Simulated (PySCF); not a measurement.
Q: What does the GFN2-xTB structure of `C1=CNN=N1` look like in three dimensions?

A: 
```xyz
8
C2H3N3 angstrom
C     -1.0608    0.2335    0.0524
C      0.2061    0.7053   -0.1970
N      0.9945   -0.3788   -0.0150
N      0.2565   -1.4325    0.3199
N     -0.9654   -1.0747    0.3618
H     -2.0027    0.7396    0.0291
H      0.5844    1.6664   -0.4724
H      1.9964   -0.4494   -0.1034
```

Orientation and origin are arbitrary. Atoms count from 1 in this order. The 5 heavy atoms lie in one plane (0.000 Å rms). The 2 N–N bonds span 1.274 Å (N4–N5, aromatic) to 1.329 Å (N3–N4, aromatic), a spread of 0.055 Å. The 5-membered ring C1–C2–N3–N4–N5 has internal angles of 103.7° to 110.2° (sum 540°, against 540° for a flat polygon); it is planar, 0.00 Å rms from its mean plane, widest ring torsion 0°. N3 (pyrrole-type nitrogen) is planar (angles 128.6°, 121.2° and 110.2°, sum 360.0°, 0.00 Å off the plane of its three neighbours).

Bonds between heavy atoms (Å): C1–C2 1.375, C2–N3 1.353, N3–N4 1.329, N4–N5 1.274, C1–N5 1.348.

Computed geometry: GFN2-xTB, gas phase.

Point group: Cs (every atom within 0.08 Å of its image). Stationary, but not proved a minimum.

The TDDFT PBE0/def2-SVPD run behind this (8 atoms in its input) took 11 s of wall time on one thread (processor not recorded).
